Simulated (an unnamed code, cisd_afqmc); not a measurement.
Species: Se, charge 0, triplet.

Property: electron affinity (Se- (doublet) against Se (triplet)), in eV. UHF or UKS for unpaired electrons; spin-orbit terms are left out. Correlated methods leave the cores frozen (noble-gas shells, and filled d and f shells in the p block). No relativity. The Monte Carlo rows (phaseless AFQMC, CISD trial, step 0.005/hartree) carry one-sigma bars that omit the constraint's bias. Outlying blocks are dropped, and bars are widened where a walk drifts. Over all cases where full CI ran beside it in this data, AFQMC minus full CI had a median of +0.1 mEh and passed +0.4 mEh in a tenth of the cases. CBS(X,Y): correlation extrapolated as X^-3, Hartree-Fock from the larger set. A bracket is a step between two methods taken in the basis named. Double hybrids freeze cores in their MP2 part. def2-TZVPD holds few diffuse functions, which lowers the functionals' binding of the extra electron.

Measured: 2.02 eV (pymatgen's periodic table).

```json
[
 {"level": "B3LYP/def2-TZVPD", "program": "unnamed code", "electron affinity (eV)": "2.20", "error against that value": "0.18"},
 {"level": "CAM-B3LYP/def2-TZVPD", "program": "unnamed code", "electron affinity (eV)": "2.15", "error against that value": "0.13"},
 {"level": "wB97X-V/def2-TZVPD", "program": "unnamed code", "electron affinity (eV)": "2.11", "error against that value": "0.09"},
 {"level": "wB97M-V/def2-TZVPD", "program": "unnamed code", "electron affinity (eV)": "2.05", "error against that value": "0.03"},
 {"level": "B2GP-PLYP/def2-TZVPD", "program": "unnamed code", "electron affinity (eV)": "1.99", "error against that value": "-0.03"},
 {"level": "MP2/aug-cc-pVDZ", "program": "unnamed code", "electron affinity (eV)": "1.76", "error against that value": "-0.26"},
 {"level": "MP2/aug-cc-pVQZ", "program": "unnamed code", "electron affinity (eV)": "1.98", "error against that value": "-0.04"},
 {"level": "MP2/CBS(aug-cc-pVTZ,aug-cc-pVQZ)", "program": "unnamed code", "electron affinity (eV)": "2.04", "error against that value": "0.02"},
 {"level": "CCSD/aug-cc-pVTZ", "program": "unnamed code", "electron affinity (eV)": "1.87", "error against that value": "-0.15"},
 {"level": "CCSD/aug-cc-pVQZ", "program": "unnamed code", "electron affinity (eV)": "1.95", "error against that value": "-0.07"},
 {"level": "CCSD(T)/aug-cc-pVTZ", "program": "unnamed code", "electron affinity (eV)": "1.94", "error against that value": "-0.08"},
 {"level": "CCSDT(Q)/aug-cc-pVQZ", "program": "unnamed code", "electron affinity (eV)": "2.04", "error against that value": "0.02"},
 {"level": "AFQMC/CISD/aug-cc-pVDZ", "program": "cisd_afqmc", "electron affinity (eV)": "1.78 ± 0.01", "error against that value": "-0.24"},
 {"level": "CCSD(T)/CBS(aug-cc-pVTZ,aug-cc-pVQZ) + [AFQMC/CISD - CCSD(T)]/aug-cc-pVQZ", "program": "unnamed code + cisd_afqmc", "electron affinity (eV)": "2.13 ± 0.01", "error against that value": "0.11"},
 {"level": "CCSD(T)/CBS(aug-cc-pVTZ,aug-cc-pVQZ) + [CCSDT(Q) - CCSD(T)]/aug-cc-pVQZ + [CCSDTQ - CCSDT(Q)]/aug-cc-pVDZ", "program": "unnamed code", "electron affinity (eV)": "2.11", "error against that value": "0.09"},
 {"level": "CCSD(T)/CBS(aug-cc-pVTZ,aug-cc-pVQZ) + [CCSDT(Q) - CCSD(T)]/aug-cc-pVQZ + [CCSDTQ - CCSDT(Q)]/aug-cc-pVTZ", "program": "unnamed code", "electron affinity (eV)": "2.11", "error against that value": "0.09"}
]
```

The unnamed code is an electronic-structure program.
